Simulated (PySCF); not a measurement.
# singlet CH4N+ at 4 levels

We compute a comparison of 4 runs (B2PLYP/STO-3G, M06-2X/STO-3G, wB97X-V/STO-3G, NEVPT2(2,2)/STO-3G) of singlet CH4N+. 

Program for the calculation: PySCF 2.14.0.

4 further runs of the same task are left out: 4 set aside as unsound or not needed.

## (1) Starting point

CH4N+ has 6 atoms, charge +1, and is taken as a singlet. SMILES of the parent species: `[CH2]N`. The shape is that of a PBE0-D4/def2-TZVP optimisation. This is one conformer, not always the lowest. That shape belongs to the parent species and isn't relaxed for this state.

Bond lengths: C1–N2 1.386 Å, C1–H3 1.082 Å, C1–H4 1.082 Å, N2–H5 1.008 Å, N2–H6 1.008 Å. Angles: C1–N2–H5 115.5°, C1–N2–H6 115.5°, N2–C1–H3 116.9°, N2–C1–H4 116.8°, H5–N2–H6 111.4°, H3–C1–H4 118.6°.

## (2) The energy at B2PLYP/STO-3G (run 1)

The input, input.py:

```python
from pyscf import gto, dft, mp

mol = gto.M(
    atom=[
    ('C', (-0.319900, -0.571400, -0.195400)),
    ('N', (0.368400, 0.544400, 0.254100)),
    ('H', (-1.285500, -0.763000, 0.252600)),
    ('H', (0.275200, -1.412900, -0.523600)),
    ('H', (1.200400, 0.778600, -0.264400)),
    ('H', (-0.196500, 1.360300, 0.430400)),
],
    charge=1,
    basis='sto-3g',
    verbose=3,
    max_memory=1860,
    spin=0,
)

mf = dft.RKS(mol)
mf.xc = '0.53*HF + 0.47*B88, 0.73*LYP'
mf.grids.level = 5
mf.conv_tol = 1e-10
mf.kernel()
if not mf.converged:
    mf = mf.newton().run(mf.mo_coeff, mf.mo_occ)

pt = mp.MP2(mf, frozen=2).run()
energy = mf.e_tot + 0.27 * pt.e_corr
print('PT2 part  %.8f' % (0.27 * pt.e_corr))
print('E = %.10f Eh' % energy)
```

Launch:

```
OMP_NUM_THREADS=1 python input.py
```

Output:

```text
converged SCF energy = -93.5752155112448
E(RMP2) = -93.7457721207252  E_corr = -0.170556609480421
E(SCS-RMP2) = -93.7575511185739  E_corr = -0.182335607329167
PT2 part  -0.04605028
E = -93.6212657958 Eh
```

Run time: 2.7 s. Hardware: 1 thread of AMD EPYC 7R43 (Zen 3), shared host; peak memory 0.17 GiB.

## (3) A single-point energy at M06-2X/STO-3G (run 2)

The input, run.py:

```python
from pyscf import gto, dft

system = gto.M(
    atom=[
    ('C', (-0.319900, -0.571400, -0.195400)),
    ('N', (0.368400, 0.544400, 0.254100)),
    ('H', (-1.285500, -0.763000, 0.252600)),
    ('H', (0.275200, -1.412900, -0.523600)),
    ('H', (1.200400, 0.778600, -0.264400)),
    ('H', (-0.196500, 1.360300, 0.430400)),
],
    spin=0,
    verbose=3,
    charge=1,
    basis='sto-3g',
    max_memory=1860,
)

myscf = dft.RKS(system)
myscf.xc = 'm06-2x'
myscf.grids.level = 5
myscf.conv_tol = 1e-10
myscf.kernel()
if not myscf.converged:
    myscf = myscf.newton().run(myscf.mo_coeff, myscf.mo_occ)

e_final = myscf.e_tot
print(f'total energy: {e_final:.8f} hartree')
```

Launch:

```
OMP_NUM_THREADS=1 python run.py
```

Output:

```text
converged SCF energy = -93.7562770416849
total energy: -93.75627704 hartree
```

It took 3.6 s on 1 thread of AMD EPYC 7R43 (Zen 3), shared host; peak memory 0.17 GiB.

Run 3 isn't shown in full; the table further down has it.

## (4) The energy at NEVPT2(2,2)/STO-3G (run 4)

The input, run.py:

```python
import numpy
from pyscf import gto, scf, mp, mcscf, mrpt

mol = gto.M(
    atom=[
    ('C', (-0.319900, -0.571400, -0.195400)),
    ('N', (0.368400, 0.544400, 0.254100)),
    ('H', (-1.285500, -0.763000, 0.252600)),
    ('H', (0.275200, -1.412900, -0.523600)),
    ('H', (1.200400, 0.778600, -0.264400)),
    ('H', (-0.196500, 1.360300, 0.430400)),
],
    basis='sto-3g',
    max_memory=1860,
    charge=1,
    spin=0,
    verbose=3,
)

mf = mol.RHF()
mf.conv_tol = 1e-10
mf.kernel()
if not mf.converged:
    mf = mf.newton().run(mf.mo_coeff, mf.mo_occ)

pt = mp.MP2(scf.addons.convert_to_uhf(mf)).run()
noons, natorbs = mcscf.addons.make_natural_orbitals(pt)
print('natural occupations', numpy.round(noons[:40], 4))
cas = mcscf.CASSCF(mf, 2, 2)
cas.fix_spin_(ss=0.0)
cas.natorb = True
cas.kernel(natorbs)
e_pt2 = mrpt.NEVPT(cas).kernel()
e_final = cas.e_tot + e_pt2
print('E(%s) = %.9f' % ('NEVPT2', e_final))
```

Launch:

```
OMP_NUM_THREADS=1 python run.py
```

Output:

```text
converged SCF energy = -93.1998327091928
E(UMP2) = -93.3265098788106  E_corr = -0.126677169617728
E(SCS-UMP2) = -93.3352907675382  E_corr = -0.135458058345343
natural occupations [2.     2.     1.9924 1.9888 1.9884 1.9866 1.9767 1.9487 0.0532 0.0221
 0.0127 0.0109 0.0099 0.0097]
CASSCF energy = -93.2410862151787
CASCI E = -93.2410862151787  E(CI) = -2.12622769403802  S^2 = 0.0000000
Sr    (-1)',   E = -0.00000000000033
Si    (+1)',   E = 0.00000000000071
Sijrs (0)  ,   E = -0.06336198005290
Sijr  (+1) ,   E = -0.00144711633304
Srsi  (-1) ,   E = -0.00125970887870
Srs   (-2) ,   E = -0.00029257334928
Sij   (+2) ,   E = -0.00101798242690
Sir   (0)' ,   E = -0.02907719674020
Nevpt2 Energy = -0.096456557780637
E(NEVPT2) = -93.337542773
```

It took 1.1 s on 1 thread of AMD EPYC 7R43 (Zen 3), shared host; peak memory 0.11 GiB.

## (5) All runs side by side

```
run               level  frozen core orbitals  nlc grid  energy (Eh)  HOMO energy (eV)  LUMO energy (eV)  HOMO–LUMO gap (eV)  wall time
  1       B2PLYP/STO-3G                     2         –   -93.621266            -18.40             -7.03               11.38      2.7 s
  2       M06-2X/STO-3G                     –         –   -93.756277            -18.69             -7.65               11.04      3.6 s
  3      wB97X-V/STO-3G                     –         1   -93.752291            -19.82             -6.29               13.53       25 s
  4  NEVPT2(2,2)/STO-3G                     –         –   -93.337543            -20.35             -3.83               16.52      1.1 s
```

## (6) Results

| quantity | value |
| --- | --- |
| run 4: total energy | -93.33754 Eh |
| run 4: HOMO energy (Hartree–Fock orbitals) | -20.35 eV |
| run 4: LUMO energy (Hartree–Fock orbitals) | -3.83 eV |
| run 4: HOMO–LUMO gap (Hartree–Fock orbitals) | 16.52 eV |

In words: Over runs 1, 2, 3 the HOMO–LUMO gap runs from 11.04 eV (M06-2X/STO-3G) to 13.53 eV (wB97X-V/STO-3G). Totals of different functionals can't be ranked against each other. In runs 1, 2, 3, 4 the basis is minimal, so the values are rough. All runs together took 32 s, the longest 25 s.
